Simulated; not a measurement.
Two isomers of C5H8: A = `C1C[C@H]2C[C@@H]12`, B = `C=CC(=C)C`.

Calculated with an electronic-structure code (gas phase, PBE0-D4/def2-TZVP geometries, no zero-point term in ΔE). CBS: MP2 limit from def2 TZ/QZ plus the TZ coupled-cluster correction, frozen cores. DFT in def2-TZVPP. B3LYP here is the variant with VWN-RPA as its local correlation; programs differ in this. Each species was taken in one conformer, which may not be the lowest.

Which isomer does CCSD(T)/CBS put lower? Give the gap. (An estimate is asked.)

The calculation gave: B, by 75.5 kJ/mol.

Give E(B) − E(A) in kJ/mol with CCSD(T)/def2-TZVPP, HF/def2-TZVPP, MP2/def2-TZVPP, LDA (SPW92), CCSD(T)/def2-SVP, B3LYP-D4, ωB97M-V. (An estimate is asked.)

The calculation gave: CCSD(T)/def2-TZVPP -73.9, HF/def2-TZVPP -97.8, MP2/def2-TZVPP -56.6, LDA (SPW92) -34.1, CCSD(T)/def2-SVP -67.5, B3LYP-D4 -96.7, ωB97M-V -60.8. None reverses the order clearly.

Does the order hold for the free energy at 298.15 K (harmonic terms from PBE0-D4)? (Estimate.)

The calculation gave: Yes: G(B) − G(A) = -87.8 kJ/mol, for one conformer each.

Largest T1 diagnostic: 0.011.

At CCSD(T), def2-SVP lies +8.1 kJ/mol from the extrapolated value and def2-TZVPP +1.7 kJ/mol. From PBE to PBE0 (25 % exact exchange), in def2-TZVPP and without D4, E(B) − E(A) moves by +15.3 kJ/mol.

Wall-clock times of runs on species here (13 atoms): PBE0-D4/def2-TZVPP single point (2 runs), 2.7 to 4.5 s each; B3LYP-D4/def2-TZVPP single point (2 runs), 4.6 to 5 s each; PBE0-D4/def2-TZVP relaxation (2 runs), 18 to 20 s each; PBE0-D4/def2-TZVP vibrational analysis (2 runs), 95 s to 2.7 min each. They ran on 4 threads of Arm Neoverse V1. The hosts were shared, and the program was a development build.
